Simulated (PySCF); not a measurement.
PySCF input (M06-2X/def2-TZVPD):

```python
from pyscf import gto, scf, dft

mol = gto.M(
    atom='''
    C     0.00728032    0.00031015    0.17491065
    H    -0.01040746    0.86106198   -0.52673636
    H    -0.03327446   -0.86292291   -0.52272756
    ''',
    basis='def2-tzvpd',
    charge=0,
    spin=2,
    verbose=4,
)

mf = dft.UKS(mol, xc='m062x').density_fit(auxbasis='def2-universal-jkfit')
mf.grids.level = 4
mf.conv_tol = 1e-9
mf.max_cycle = 100
mf.max_memory = 1500
mf.kernel()
if not mf.converged:
    mf = mf.newton()
    mf.kernel(mf.make_rdm1())
for _ in range(2):
    mo, _, stable, _ = mf.stability(return_status=True)
    if stable:
        break
    mf.kernel(mf.make_rdm1(mo, mf.mo_occ))
mf.analyze()
```

End of the output:

```
Extra cycle  E= -39.1268445184295  delta_E= -2.63e-11  |g|= 1.52e-06  |ddm|= 2.17e-05
converged SCF energy = -39.1268445184295  <S^2> = 2.0051486  2S+1 = 3.0034305
uhf_internal: lowest eigs of H = [0.32907822 0.445308   0.4690873 ]
<class 'pyscf.df.df_jk.DFUKS'> wavefunction is stable in the internal stability analysis
**** SCF Summaries ****
Total Energy =                         -39.126844518429451
Nuclear Repulsion Energy =               6.024474503084730
One-electron Energy =                  -63.676682857202913
Two-electron Energy =                   18.525363835688729
Two-electron Coulomb Energy =           24.574404368957122
DFT Exchange-Correlation Energy =       -6.049040533268393
HOMO-LUMO gap [eV] =                     5.388585918277864
**** MO energy ****
                             alpha | beta                alpha | beta
MO #1   energy= -10.5880597883084  | -10.5680522948855  occ= 1 | 1
MO #2   energy= -0.769361109809218 | -0.685142132561115 occ= 1 | 1
MO #3   energy= -0.47328108660426  | -0.445635965309329 occ= 1 | 1
MO #4   energy= -0.39315499480929  | -0.110876788608024 occ= 1 | 0
MO #5   energy= -0.30890367023461  | -0.0416536097396651 occ= 1 | 0
MO #6   energy= 0.0354660259785433 | 0.0279517350935876 occ= 0 | 0
MO #7   energy= 0.106124210743179  | 0.109227717530622  occ= 0 | 0
MO #8   energy= 0.129129662007131  | 0.13687850973552   occ= 0 | 0
MO #9   energy= 0.17465901804193   | 0.148397929938255  occ= 0 | 0
MO #10  energy= 0.179670380953851  | 0.148816565596348  occ= 0 | 0
MO #11  energy= 0.197058839263027  | 0.157300974348195  occ= 0 | 0
MO #12  energy= 0.224619102238726  | 0.171629525034623  occ= 0 | 0
MO #13  energy= 0.236158922560236  | 0.1850536320834    occ= 0 | 0
MO #14  energy= 0.249790206181053  | 0.218381773833979  occ= 0 | 0
MO #15  energy= 0.269418406639206  | 0.25450424692081   occ= 0 | 0
MO #16  energy= 0.2908563205626    | 0.297589074636298  occ= 0 | 0
MO #17  energy= 0.333096387361758  | 0.29992566622496   occ= 0 | 0
MO #18  energy= 0.337240244181446  | 0.303970037681116  occ= 0 | 0
MO #19  energy= 0.355097190219895  | 0.319997351244089  occ= 0 | 0
MO #20  energy= 0.439357364147132  | 0.380383185377088  occ= 0 | 0
MO #21  energy= 0.446422759898757  | 0.425689339277685  occ= 0 | 0
MO #22  energy= 0.475979287792256  | 0.438166033174763  occ= 0 | 0
MO #23  energy= 0.498108654794205  | 0.472293942103125  occ= 0 | 0
MO #24  energy= 0.726577618748605  | 0.735167959203095  occ= 0 | 0
MO #25  energy= 0.733451357095905  | 0.737346345290392  occ= 0 | 0
MO #26  energy= 0.830840557907196  | 0.810217501570724  occ= 0 | 0
MO #27  energy= 0.84372189830383   | 0.829481054532729  occ= 0 | 0
MO #28  energy= 0.849984752602593  | 0.857658433926222  occ= 0 | 0
MO #29  energy= 0.993980191626672  | 0.966012531813519  occ= 0 | 0
MO #30  energy= 1.01183825618506   | 0.979419539142239  occ= 0 | 0
MO #31  energy= 1.46985317863131   | 1.46334828355416   occ= 0 | 0
MO #32  energy= 1.52129243873708   | 1.49851715776684   occ= 0 | 0
MO #33  energy= 1.63864364591142   | 1.6832569837533    occ= 0 | 0
MO #34  energy= 1.70000476386817   | 1.71889580360609   occ= 0 | 0
MO #35  energy= 1.84558801754124   | 1.87627672043114   occ= 0 | 0
MO #36  energy= 1.85918753923223   | 1.8827444706675    occ= 0 | 0
MO #37  energy= 1.95125258292115   | 1.98615333756467   occ= 0 | 0
MO #38  energy= 2.11448868714507   | 2.13382261813063   occ= 0 | 0
MO #39  energy= 2.27954227693121   | 2.31003257729174   occ= 0 | 0
MO #40  energy= 2.31401568726225   | 2.34191089780907   occ= 0 | 0
MO #41  energy= 2.56276103943764   | 2.57882393947533   occ= 0 | 0
MO #42  energy= 2.63242967450275   | 2.63575361029971   occ= 0 | 0
MO #43  energy= 2.6658372234324    | 2.68222033659879   occ= 0 | 0
MO #44  energy= 2.89328556598894   | 2.90911524476408   occ= 0 | 0
MO #45  energy= 3.01191940291023   | 3.05119210524094   occ= 0 | 0
MO #46  energy= 3.01700901001542   | 3.08159882813123   occ= 0 | 0
MO #47  energy= 3.02216435720424   | 3.08278347308523   occ= 0 | 0
MO #48  energy= 3.03102402268694   | 3.10836457278261   occ= 0 | 0
MO #49  energy= 3.03783540613681   | 3.13238367890182   occ= 0 | 0
MO #50  energy= 3.16757602949931   | 3.20213659742509   occ= 0 | 0
MO #51  energy= 3.3895589665285    | 3.46127689213173   occ= 0 | 0
MO #52  energy= 3.46767987005634   | 3.50287366840324   occ= 0 | 0
MO #53  energy= 4.19271644972201   | 4.35670672514116   occ= 0 | 0
MO #54  energy= 4.20990642782119   | 4.42984481042617   occ= 0 | 0
MO #55  energy= 21.9244591277914   | 21.9412173736381   occ= 0 | 0

To work with the spin densities directly, `use mulliken_meta_spin()` only printing them here.

 ** Mulliken spin pop alpha/beta on meta-lowdin orthogonal AOs **
 ** Mulliken Spin Density (per AO)  **
spin_pop of  0 C 1s        0.00000
spin_pop of  0 C 2s        0.26615
spin_pop of  0 C 3s        0.00236
spin_pop of  0 C 4s        0.00011
spin_pop of  0 C 5s       -0.00000
spin_pop of  0 C 6s       -0.00000
spin_pop of  0 C 2px       0.98811
spin_pop of  0 C 2py       0.04260
spin_pop of  0 C 2pz       0.72798
spin_pop of  0 C 3px       0.00547
spin_pop of  0 C 3py       0.00118
spin_pop of  0 C 3pz      -0.00048
spin_pop of  0 C 4px       0.00037
spin_pop of  0 C 4py      -0.00006
spin_pop of  0 C 4pz       0.00001
spin_pop of  0 C 3dxy     -0.00000
spin_pop of  0 C 3dyz     -0.00009
spin_pop of  0 C 3dz^2     0.00033
spin_pop of  0 C 3dxz      0.00020
spin_pop of  0 C 3dx2-y2   -0.00051
spin_pop of  0 C 4dxy     -0.00000
spin_pop of  0 C 4dyz     -0.00007
spin_pop of  0 C 4dz^2     0.00010
spin_pop of  0 C 4dxz      0.00007
spin_pop of  0 C 4dx2-y2   -0.00004
spin_pop of  0 C 5dxy     -0.00000
spin_pop of  0 C 5dyz      0.00001
spin_pop of  0 C 5dz^2    -0.00000
spin_pop of  0 C 5dxz      0.00001
spin_pop of  0 C 5dx2-y2   -0.00002
spin_pop of  0 C 4f-3      0.00001
spin_pop of  0 C 4f-2      0.00000
spin_pop of  0 C 4f-1      0.00001
spin_pop of  0 C 4f+0     -0.00000
spin_pop of  0 C 4f+1      0.00003
spin_pop of  0 C 4f+2      0.00011
spin_pop of  0 C 4f+3      0.00003
spin_pop of  1 H 1s       -0.02095
spin_pop of  1 H 2s        0.00096
spin_pop of  1 H 3s        0.00024
spin_pop of  1 H 2px       0.00166
spin_pop of  1 H 2py       0.00015
spin_pop of  1 H 2pz      -0.00010
spin_pop of  1 H 3px       0.00087
spin_pop of  1 H 3py       0.00005
spin_pop of  1 H 3pz       0.00013
spin_pop of  2 H 1s       -0.02096
spin_pop of  2 H 2s        0.00096
spin_pop of  2 H 3s        0.00024
spin_pop of  2 H 2px       0.00166
spin_pop of  2 H 2py       0.00015
spin_pop of  2 H 2pz      -0.00010
spin_pop of  2 H 3px       0.00087
spin_pop of  2 H 3py       0.00005
spin_pop of  2 H 3pz       0.00013
 ** Mulliken Spin Density (per atom)  **
spin density of  0 C =      2.03398
spin density of  1 H =     -0.01699
spin density of  2 H =     -0.01700
 ** Mulliken pop alpha/beta on meta-lowdin orthogonal AOs **
 ** Mulliken pop       alpha | beta **
pop of  0 C 1s        0.99998 | 0.99997
pop of  0 C 2s        0.76154 | 0.49539
pop of  0 C 3s        0.00279 | 0.00043
pop of  0 C 4s        0.00028 | 0.00017
pop of  0 C 5s        0.00002 | 0.00002
pop of  0 C 6s        0.00000 | 0.00000
pop of  0 C 2px       0.98832 | 0.00021
pop of  0 C 2py       0.58089 | 0.53828
pop of  0 C 2pz       0.79437 | 0.06639
pop of  0 C 3px       0.00547 | 0.00000
pop of  0 C 3py       0.00205 | 0.00087
pop of  0 C 3pz       0.00076 | 0.00124
pop of  0 C 4px       0.00037 | 0.00000
pop of  0 C 4py       0.00000 | 0.00007
pop of  0 C 4pz       0.00018 | 0.00018
pop of  0 C 3dxy      0.00000 | 0.00000
pop of  0 C 3dyz      0.00142 | 0.00151
pop of  0 C 3dz^2     0.00046 | 0.00013
pop of  0 C 3dxz      0.00021 | 0.00001
pop of  0 C 3dx2-y2    0.00076 | 0.00128
pop of  0 C 4dxy      0.00000 | 0.00000
pop of  0 C 4dyz      0.00003 | 0.00010
pop of  0 C 4dz^2     0.00012 | 0.00002
pop of  0 C 4dxz      0.00007 | 0.00000
pop of  0 C 4dx2-y2    0.00003 | 0.00007
pop of  0 C 5dxy      0.00000 | 0.00000
pop of  0 C 5dyz      0.00001 | 0.00001
pop of  0 C 5dz^2     0.00000 | 0.00000
pop of  0 C 5dxz      0.00001 | 0.00000
pop of  0 C 5dx2-y2    0.00009 | 0.00011
pop of  0 C 4f-3      0.00005 | 0.00004
pop of  0 C 4f-2      0.00000 | 0.00000
pop of  0 C 4f-1      0.00001 | 0.00000
pop of  0 C 4f+0      0.00005 | 0.00005
pop of  0 C 4f+1      0.00003 | 0.00000
pop of  0 C 4f+2      0.00037 | 0.00026
pop of  0 C 4f+3      0.00003 | 0.00000
pop of  1 H 1s        0.42177 | 0.44272
pop of  1 H 2s        0.00285 | 0.00188
pop of  1 H 3s        0.00126 | 0.00103
pop of  1 H 2px       0.00166 | 0.00000
pop of  1 H 2py       0.00045 | 0.00030
pop of  1 H 2pz       0.00033 | 0.00043
pop of  1 H 3px       0.00087 | 0.00000
pop of  1 H 3py       0.00014 | 0.00009
pop of  1 H 3pz       0.00027 | 0.00014
pop of  2 H 1s        0.42177 | 0.44273
pop of  2 H 2s        0.00285 | 0.00188
pop of  2 H 3s        0.00126 | 0.00103
pop of  2 H 2px       0.00166 | 0.00000
pop of  2 H 2py       0.00045 | 0.00030
pop of  2 H 2pz       0.00033 | 0.00043
pop of  2 H 3px       0.00087 | 0.00000
pop of  2 H 3py       0.00014 | 0.00009
pop of  2 H 3pz       0.00027 | 0.00014
In total             5.00000 | 3.00000
 ** Mulliken atomic charges   ( Nelec_alpha | Nelec_beta ) **
charge of  0C =     -0.24759  (     4.14079      2.10680 )
charge of  1H =      0.12380  (     0.42961      0.44660 )
charge of  2H =      0.12379  (     0.42961      0.44660 )
Dipole moment(X, Y, Z, Debye): -0.02984, -0.00125, -0.71599
```
